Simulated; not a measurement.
Input (B3LYP-D3(BJ)/def2-TZVP):

Input:
```yaml
crystal:
  periodic: [false, false, false]
  atoms:
    - {symbol: C, position_ang: [-0.54231652, 0.29170530, -0.03424262]}
    - {symbol: C, position_ang: [0.94599250, 0.10264377, -0.01570438]}
    - {symbol: Cl, position_ang: [-1.37852149, -1.27954008, 0.03444310]}
    - {symbol: H, position_ang: [-0.83567926, 0.81069460, 0.86321110]}
    - {symbol: H, position_ang: [-0.88296539, 0.80453378, -0.90272973]}
    - {symbol: H, position_ang: [1.33830832, -0.41767448, 0.90830690]}
    - {symbol: H, position_ang: [1.29989908, -0.40425238, -0.86524834]}
basis:
  gaussian:
    orbitals: def2-TZVP
hamiltonian:
  xc: b3lyp
  dispersion: d3bj
total_charge: -1
relax: {f_tol: 0.002, max_steps: 150}
```

Output:

```
WARN dft: RAYON_NUM_THREADS=4 ignored (pool sized by the plan → 4); use --threads N
Functional definition: B3LYP
integrals: 0.04 GiB planned
799 factors; their error is unknown
mean field: 0.40 GiB planned
mean field evaluation 1: about -14656.1707 eV, gradient 4.9e1 eV
mean field evaluation 2: about -14635.1191 eV, gradient 8.9e1 eV
mean field evaluation 4: about -14662.1381 eV, gradient 7.4e0 eV
mean field evaluation 8: about -14662.2851 eV, gradient 3.5e-1 eV
mean field evaluation 16: about -14662.2853 eV, gradient 1.6e-5 eV
mean field -14662.28534770 eV, -538.8290480741 hartree, gradient 1.7e-5 eV, S^2 0.000000; 0 other end points of the search recorded, 0 dependent functions left out
the calculation of the forces begins
reference -14662.28557157 eV, -538.8290563011 hartree; 17, 17 occupied and 106, 106 virtual orbitals, 799 factors
relax step   1: F+E_penalty+E_count = -14662.49152086 eV  Δ(F+E_penalty+E_count) = +0.000e0 eV  max|allowed force component| = 4.179e0 eV/Å  Δτ_max = 0.0000 Å  (28 SCF iters, accepted)
these checks for a lower state are left out or cut short: starts, cluster_reference, orbital_swaps, neighbouring_geometries, increment
integrals: 0.04 GiB planned
799 factors; their error is unknown
mean field: 0.40 GiB planned
mean field -14662.79024653 eV, -538.8476027637 hartree, gradient 1.3e-5 eV, S^2 0.000000; 0 other end points of the search recorded, 0 dependent functions left out
the calculation of the forces begins
reference -14662.79046920 eV, -538.8476109467 hartree; 17, 17 occupied and 106, 106 virtual orbitals, 799 factors
relax step   2: F+E_penalty+E_count = -14662.99056875 eV  Δ(F+E_penalty+E_count) = -4.990e-1 eV  max|allowed force component| = 2.945e0 eV/Å  Δτ_max = 0.1936 Å  (37 SCF iters, accepted)
these checks for a lower state are left out or cut short: starts, cluster_reference, orbital_swaps, neighbouring_geometries, increment
integrals: 0.04 GiB planned
799 factors; their error is unknown
mean field: 0.39 GiB planned
mean field evaluation 32: about -14663.3007 eV, gradient 1.6e-5 eV
mean field -14663.30069154 eV, -538.8663612717 hartree, gradient 1.6e-5 eV, S^2 0.000000; 0 other end points of the search recorded, 0 dependent functions left out
the calculation of the forces begins
reference -14663.30092101 eV, -538.8663697049 hartree; 17, 17 occupied and 106, 106 virtual orbitals, 799 factors
relax step   3: F+E_penalty+E_count = -14663.49392409 eV  Δ(F+E_penalty+E_count) = -5.034e-1 eV  max|allowed force component| = 2.610e0 eV/Å  Δτ_max = 0.1765 Å  (38 SCF iters, accepted)
these checks for a lower state are left out or cut short: starts, cluster_reference, orbital_swaps, neighbouring_geometries, increment
integrals: 0.04 GiB planned
799 factors; their error is unknown
mean field: 0.38 GiB planned
mean field -14663.95806050 eV, -538.8905191358 hartree, gradient 9.7e-6 eV, S^2 0.000000; 0 other end points of the search recorded, 0 dependent functions left out
the calculation of the forces begins
reference -14663.95830024 eV, -538.8905279460 hartree; 17, 17 occupied and 106, 106 virtual orbitals, 799 factors
relax step   4: F+E_penalty+E_count = -14664.15321672 eV  Δ(F+E_penalty+E_count) = -6.593e-1 eV  max|allowed force component| = 2.526e0 eV/Å  Δτ_max = 0.1963 Å  (37 SCF iters, accepted)
these checks for a lower state are left out or cut short: starts, cluster_reference, orbital_swaps, neighbouring_geometries, increment
integrals: 0.04 GiB planned
799 factors; their error is unknown
mean field: 0.38 GiB planned
mean field -14664.36119887 eV, -538.9053341975 hartree, gradient 6.7e-6 eV, S^2 0.000000; 0 other end points of the search recorded, 0 dependent functions left out
the calculation of the forces begins
reference -14664.36143873 eV, -538.9053430122 hartree; 17, 17 occupied and 106, 106 virtual orbitals, 799 factors
relax step   5: F+E_penalty+E_count = -14664.55019998 eV  Δ(F+E_penalty+E_count) = -3.970e-1 eV  max|allowed force component| = 8.969e-1 eV/Å  Δτ_max = 0.2000 Å  (36 SCF iters, accepted)
these checks for a lower state are left out or cut short: starts, cluster_reference, orbital_swaps, neighbouring_geometries, increment
integrals: 0.04 GiB planned
799 factors; their error is unknown
[...]
integrals: 0.03 GiB planned
799 factors; their error is unknown
mean field: 0.36 GiB planned
mean field -14664.78981736 eV, -538.9210856364 hartree, gradient 2.2e-5 eV, S^2 0.000000; 0 other end points of the search recorded, 0 dependent functions left out
the calculation of the forces begins
reference -14664.79006366 eV, -538.9210946879 hartree; 17, 17 occupied and 106, 106 virtual orbitals, 799 factors
relax step  14: F+E_penalty+E_count = -14664.94203965 eV  Δ(F+E_penalty+E_count) = -1.921e-2 eV  max|allowed force component| = 1.918e-1 eV/Å  Δτ_max = 0.1947 Å  (30 SCF iters, accepted)
these checks for a lower state are left out or cut short: starts, cluster_reference, orbital_swaps, neighbouring_geometries, increment
integrals: 0.03 GiB planned
799 factors; their error is unknown
mean field: 0.36 GiB planned
mean field -14664.80734644 eV, -538.9217298184 hartree, gradient 1.9e-5 eV, S^2 0.000000; 0 other end points of the search recorded, 0 dependent functions left out
the calculation of the forces begins
reference -14664.80758778 eV, -538.9217386873 hartree; 17, 17 occupied and 106, 106 virtual orbitals, 799 factors
relax step  15: F+E_penalty+E_count = -14664.95799779 eV  Δ(F+E_penalty+E_count) = -1.596e-2 eV  max|allowed force component| = 2.377e-1 eV/Å  Δτ_max = 0.1950 Å  (30 SCF iters, accepted)
these checks for a lower state are left out or cut short: starts, cluster_reference, orbital_swaps, neighbouring_geometries, increment
integrals: 0.03 GiB planned
799 factors; their error is unknown
mean field: 0.36 GiB planned
mean field -14664.81953260 eV, -538.9221776513 hartree, gradient 1.4e-5 eV, S^2 0.000000; 0 other end points of the search recorded, 0 dependent functions left out
the calculation of the forces begins
reference -14664.81977596 eV, -538.9221865946 hartree; 17, 17 occupied and 106, 106 virtual orbitals, 799 factors
relax step  16: F+E_penalty+E_count = -14664.96968946 eV  Δ(F+E_penalty+E_count) = -1.169e-2 eV  max|allowed force component| = 3.152e-1 eV/Å  Δτ_max = 0.1940 Å  (30 SCF iters, accepted)
these checks for a lower state are left out or cut short: starts, cluster_reference, orbital_swaps, neighbouring_geometries, increment
integrals: 0.03 GiB planned
799 factors; their error is unknown
mean field: 0.36 GiB planned
mean field evaluation 128: about -14664.8126 eV, gradient 8.6e-2 eV
mean field -14664.83082556 eV, -538.9225926600 hartree, gradient 6.3e-6 eV, S^2 0.000000; 0 other end points of the search recorded, 0 dependent functions left out
the calculation of the forces begins
reference -14664.83106781 eV, -538.9226015624 hartree; 17, 17 occupied and 106, 106 virtual orbitals, 799 factors
relax step  17: F+E_penalty+E_count = -14664.98113383 eV  Δ(F+E_penalty+E_count) = -1.144e-2 eV  max|allowed force component| = 2.676e-1 eV/Å  Δτ_max = 0.1927 Å  (29 SCF iters, accepted)
these checks for a lower state are left out or cut short: starts, cluster_reference, orbital_swaps, neighbouring_geometries, increment
integrals: 0.03 GiB planned
799 factors; their error is unknown
mean field: 0.36 GiB planned
mean field -14664.83953903 eV, -538.9229128740 hartree, gradient 5.7e-6 eV, S^2 0.000000; 0 other end points of the search recorded, 0 dependent functions left out
the calculation of the forces begins
reference -14664.83977996 eV, -538.9229217283 hartree; 17, 17 occupied and 106, 106 virtual orbitals, 799 factors
relax step  18: F+E_penalty+E_count = -14664.99065575 eV  Δ(F+E_penalty+E_count) = -9.522e-3 eV  max|allowed force component| = 8.656e-2 eV/Å  Δτ_max = 0.0786 Å  (31 SCF iters, accepted)
these checks for a lower state are left out or cut short: starts, cluster_reference, orbital_swaps, neighbouring_geometries, increment
integrals: 0.03 GiB planned
799 factors; their error is unknown
mean field: 0.36 GiB planned
mean field -14664.84084841 eV, -538.9229609929 hartree, gradient 2.3e-5 eV, S^2 0.000000; 0 other end points of the search recorded, 0 dependent functions left out
the calculation of the forces begins
reference -14664.84108905 eV, -538.9229698362 hartree; 17, 17 occupied and 106, 106 virtual orbitals, 799 factors
relax step  19: F+E_penalty+E_count = -14664.99214639 eV  Δ(F+E_penalty+E_count) = -1.491e-3 eV  max|allowed force component| = 1.095e-2 eV/Å  Δτ_max = 0.0594 Å  (29 SCF iters, accepted)
these checks for a lower state are left out or cut short: starts, cluster_reference, orbital_swaps, neighbouring_geometries, increment
integrals: 0.03 GiB planned
799 factors; their error is unknown
mean field: 0.36 GiB planned
mean field -14664.84196317 eV, -538.9230019596 hartree, gradient 6.1e-6 eV, S^2 0.000000; 0 other end points of the search recorded, 0 dependent functions left out
the calculation of the forces begins
reference -14664.84220464 eV, -538.9230108333 hartree; 17, 17 occupied and 106, 106 virtual orbitals, 799 factors
relax step  20: F+E_penalty+E_count = -14664.99286884 eV  Δ(F+E_penalty+E_count) = -7.225e-4 eV  max|allowed force component| = 6.964e-2 eV/Å  Δτ_max = 0.1188 Å  (30 SCF iters, accepted)
these checks for a lower state are left out or cut short: starts, cluster_reference, orbital_swaps, neighbouring_geometries, increment
integrals: 0.03 GiB planned
799 factors; their error is unknown
mean field: 0.36 GiB planned
mean field evaluation 160: about -14664.8409 eV, gradient 2.7e-5 eV
mean field -14664.84092736 eV, -538.9229638942 hartree, gradient 2.7e-5 eV, S^2 0.000000; 0 other end points of the search recorded, 0 dependent functions left out
the calculation of the forces begins
reference -14664.84116837 eV, -538.9229727514 hartree; 17, 17 occupied and 106, 106 virtual orbitals, 799 factors
relax step  21: F+E_penalty+E_count = -14664.99313298 eV  Δ(F+E_penalty+E_count) = -2.641e-4 eV  max|allowed force component| = 5.983e-2 eV/Å  Δτ_max = 0.0307 Å  (31 SCF iters, accepted)
these checks for a lower state are left out or cut short: starts, cluster_reference, orbital_swaps, neighbouring_geometries, increment
integrals: 0.03 GiB planned
799 factors; their error is unknown
mean field: 0.36 GiB planned
mean field -14664.84143830 eV, -538.9229826708 hartree, gradient 2.7e-5 eV, S^2 0.000000; 0 other end points of the search recorded, 0 dependent functions left out
the calculation of the forces begins
reference -14664.84167922 eV, -538.9229915244 hartree; 17, 17 occupied and 106, 106 virtual orbitals, 799 factors
relax step  22: F+E_penalty+E_count = -14664.99330058 eV  Δ(F+E_penalty+E_count) = -1.676e-4 eV  max|allowed force component| = 1.250e-2 eV/Å  Δτ_max = 0.0112 Å  (31 SCF iters, accepted)
these checks for a lower state are left out or cut short: starts, cluster_reference, orbital_swaps, neighbouring_geometries, increment
integrals: 0.03 GiB planned
799 factors; their error is unknown
mean field: 0.36 GiB planned
mean field -14664.84162070 eV, -538.9229893740 hartree, gradient 2.7e-5 eV, S^2 0.000000; 0 other end points of the search recorded, 0 dependent functions left out
the calculation of the forces begins
reference -14664.84186172 eV, -538.9229982313 hartree; 17, 17 occupied and 106, 106 virtual orbitals, 799 factors
relax step  23: F+E_penalty+E_count = -14664.99335945 eV  Δ(F+E_penalty+E_count) = -5.887e-5 eV  max|allowed force component| = 1.420e-3 eV/Å  Δτ_max = 0.0055 Å  (30 SCF iters, accepted)
these checks for a lower state are left out or cut short: starts, cluster_reference, orbital_swaps, neighbouring_geometries, increment
integrals: 0.03 GiB planned
799 factors; their error is unknown
mean field: 0.36 GiB planned
mean field -14664.84159992 eV, -538.9229886103 hartree, gradient 2.7e-5 eV, S^2 0.000000; 0 other end points of the search recorded, 0 dependent functions left out
the calculation of the forces begins
reference -14664.84184099 eV, -538.9229974695 hartree; 17, 17 occupied and 106, 106 virtual orbitals, 799 factors
relax step  24: F+E_penalty+E_count = -14664.99336377 eV  Δ(F+E_penalty+E_count) = -4.311e-6 eV  max|allowed force component| = 2.133e-3 eV/Å  Δτ_max = 0.0058 Å  (30 SCF iters, accepted)
these checks for a lower state are left out or cut short: starts, cluster_reference, orbital_swaps, neighbouring_geometries, increment
integrals: 0.03 GiB planned
799 factors; their error is unknown
mean field: 0.36 GiB planned
mean field -14664.84156951 eV, -538.9229874928 hartree, gradient 2.7e-5 eV, S^2 0.000000; 0 other end points of the search recorded, 0 dependent functions left out
the calculation of the forces begins
reference -14664.84181060 eV, -538.9229963529 hartree; 17, 17 occupied and 106, 106 virtual orbitals, 799 factors
relax step  25: F+E_penalty+E_count = -14664.99336441 eV  Δ(F+E_penalty+E_count) = -6.406e-7 eV  max|allowed force component| = 1.878e-3 eV/Å  Δτ_max = 0.0035 Å  (30 SCF iters, accepted)
integrals: 0.03 GiB planned
799 factors; their error is unknown
mean field: 0.36 GiB planned
mean field evaluation 192: about -14664.8413 eV, gradient 3.8e-1 eV
mean field -14664.84156951 eV, -538.9229874928 hartree, gradient 2.7e-5 eV, S^2 0.000000; 1 other end points of the search recorded, 0 dependent functions left out
the calculation of the forces begins
reference -14664.84181060 eV, -538.9229963529 hartree; 17, 17 occupied and 106, 106 virtual orbitals, 799 factors
Total energy: -14664.99360550 eV, -538.9285747124 hartree
Atom 0 at    -0.119609     0.118331    -0.477172 Å, force     0.000496     0.001878     0.000005 eV/Å
Atom 1 at     1.080411     0.234221     0.078354 Å, force    -0.000401    -0.000034    -0.000016 eV/Å
Atom 2 at    -2.941166    -1.152060     1.187795 Å, force     0.000025     0.000053    -0.000039 eV/Å
Atom 3 at    -0.987513    -0.280101     0.058251 Å, force     0.000008    -0.000383     0.000151 eV/Å
Atom 4 at    -0.274259     0.426076    -1.508608 Å, force     0.000114    -0.001093     0.000116 eV/Å
Atom 5 at     1.247895    -0.068750     1.106596 Å, force     0.000049    -0.000502    -0.000409 eV/Å
Atom 6 at     1.938958     0.630392    -0.457181 Å, force    -0.000291     0.000082     0.000192 eV/Å
Dipole moment:     1.255332     0.499539    -0.545037 e Å
```
